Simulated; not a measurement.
C$_{2}$H$_{6}$O, triplet, at the geometry of the source list (a higher spin typed on purpose: for a closed-shell molecule this is an excited state); the program with HF/6-31G*.

The program was given this input:
Input:
```yaml
crystal:
  periodic: [false, false, false]
  atoms:
    - {symbol: C, position_ang: [-0.86930000, 0.22680000, 0.20460000]}
    - {symbol: C, position_ang: [0.39090000, -0.35480000, -0.42720000]}
    - {symbol: O, position_ang: [1.55550000, 0.35850000, -0.07850000]}
    - {symbol: H, position_ang: [-1.74190000, -0.32460000, -0.13350000]}
    - {symbol: H, position_ang: [-0.98010000, 1.27070000, -0.07670000]}
    - {symbol: H, position_ang: [-0.81650000, 0.16210000, 1.29060000]}
    - {symbol: H, position_ang: [0.49360000, -1.41380000, -0.14560000]}
    - {symbol: H, position_ang: [0.33390000, -0.29170000, -1.51610000]}
    - {symbol: H, position_ang: [1.63380000, 0.36670000, 0.88230000]}
basis:
  gaussian:
    orbitals: 6-31G*
    point_charges:
      - {charge: 1.0, position_ang: [-1.6323, 2.8697, 3.6109]}
hamiltonian:
  xc: hf
magnetization: {spin_polarized: true, initial_magnetization: 2}
```

Q: Predict the main parts of the log of this run.

A: 
```
Functional definition: HF
608 factors; integrals over basis functions are off by at most 6.2e-4 eV
mean field evaluation 1: about -4181.2702 eV, gradient 1.9e1 eV
mean field evaluation 2: about -4181.2715 eV, gradient 1.9e1 eV
mean field evaluation 4: about -4184.4910 eV, gradient 4.8e0 eV
mean field evaluation 8: about -4185.5885 eV, gradient 4.7e-1 eV
mean field -4185.60380354 eV, -153.8181026760 hartree, gradient 4.3e-5 eV, S^2 2.009744; 0 other end points of the search recorded, 0 dependent functions left out
reference -4185.60380354 eV, -153.8181026760 hartree; 14, 12 occupied and 43, 45 virtual orbitals, 608 factors
Total energy: -4185.60380354 eV, -153.8181026760 hartree
```
